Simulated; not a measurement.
1T (CdI2-type) HfSe2, treated with PBEsol (PAW).

Run with plane-wave cutoff 520 eV, 12×12×6 k mesh (along the axes of the cell as run), Fermi–Dirac smearing 0.01 eV, scalar-relativistic PAW data made under PBE.

Cell (relaxed at this level):

```
HfSe2
1.0
    1.85214    -3.20799     0.00000
    1.85214     3.20799     0.00000
    0.00000     0.00000     6.20355
Hf Se
1 2
Direct
  0.00000   0.00000   0.00000
  0.33333   0.66667   0.25421
  0.66667   0.33333   0.74579
```

### Question
Predict the bulk modulus B0, band gap and smallest direct gap on the k points sampled.

### Answer

- bulk modulus B0: 19.5 GPa
- band gap: 0.22 eV
- smallest direct gap on the k points sampled: 1.35 eV

Note: the cell comes from a level without a dispersion term, which matters for the spacing of layers, chains or molecules; the bulk modulus comes from volumes at which shape and atoms were relaxed; the cell has widely spaced layers and the level no dispersion term, so their spacing and the moduli can rest on weak binding.

Spin–orbit coupling is not included; it can close the smallest gap of 0.22 eV.

Computed values are for the static lattice.

Computing time: roughly 5 core-minutes.
